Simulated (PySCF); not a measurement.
Lewis adducts of B(CH3)3. Isolated molecules, 0 K electronic values unless said otherwise. One relaxed conformer stands for each flexible species; it need not be the lowest. Strings in code marks are SMILES.

The numbers are results of PBE-D3(BJ)/def2-TZVP // B3LYP-D3(BJ)/def2-SVP (PySCF), not measurements. All candidates: neutral, multiplicity 1. Excitations are Tamm–Dancoff values on a coarser integration grid. The basis has no diffuse functions, so Rydberg states are missing or too high.

```json
{
 "dipole_moment": "4.32 D",
 "T1 excitation (TDA)": "5.91 eV",
 "LUMO": "-0.07 eV"
}
```

Q: Identify which member has these values.
A. [B(CH3)3(N(CH3)3)]
B. `CB(C)C`
C. `c1ccncc1`
D. `CSC`

A: A, [B(CH3)3(N(CH3)3)]. The others give `CB(C)C`: 0.07 D, 5.55 eV, -1.17 eV; `c1ccncc1`: 2.16 D, 3.72 eV, -1.80 eV; `CSC`: 1.53 D, 4.64 eV, -0.06 eV
